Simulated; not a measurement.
**Structure relaxation of AlCu**

Level of theory: DFT PBE, scalar-relativistic, plane waves, PAW. Cutoff 420 eV, Γ-centred k mesh, Gaussian smearing, no spin polarisation in the final step.

AlCu was placed on the rock salt structure type (Fm-3m, No. 225), with Al in place of Na, Cu in place of Cl, at a guessed volume.

```xyz
2
Lattice="0.0000 2.3961 2.3961 2.3961 0.0000 2.3961 2.3961 2.3961 0.0000" Properties=species:S:1:pos:R:3 pbc="T T T"
Al    0.0000    0.0000    0.0000
Cu    2.3961    2.3961    2.3961
```

Cell and atoms relax at zero pressure; the relaxation can't lower the symmetry of the start. After a coarse first stage the cell is made exact in the group found at 0.06 Å.

Formation energies are uncorrected and refer to the elements' standard structures at the same level.

Q: What does it relax into?

A: It keeps Fm-3m (No. 225). The result has the rock salt structure. Conventional cell: a = 5.049 Å. Al is coordinated by 6 Cu at 2.52 Å; Cu is coordinated by 6 Al at 2.52 Å.

```xyz
2
Lattice="0.0000 2.5247 2.5247 2.5247 0.0000 2.5247 2.5247 2.5247 0.0000" Properties=species:S:1:pos:R:3 pbc="T T T"
Al    0.0000    0.0000    0.0000
Cu    2.5247    2.5247    2.5247
```

Q: What are its volume, energy, density and gap?

A: The volume per atom is 16.09 Å³ and the density is 4.67 g/cm³. The energy over the elements is 0.22 eV/atom. The gap on the 18×18×18 mesh is 0 eV (a metal).

The final run used a 18×18×18 mesh on its 2-atom cell and 0.10 eV smearing. The k mesh leaves about 4 meV/atom of noise in metals. A structure relaxed within its symmetry needn't be a true minimum. The steps took of the order of 24 core-seconds in all.

Cost: 3 runs of about 0.4 core-minutes in all, on Arm Neoverse V2 (shared hosts).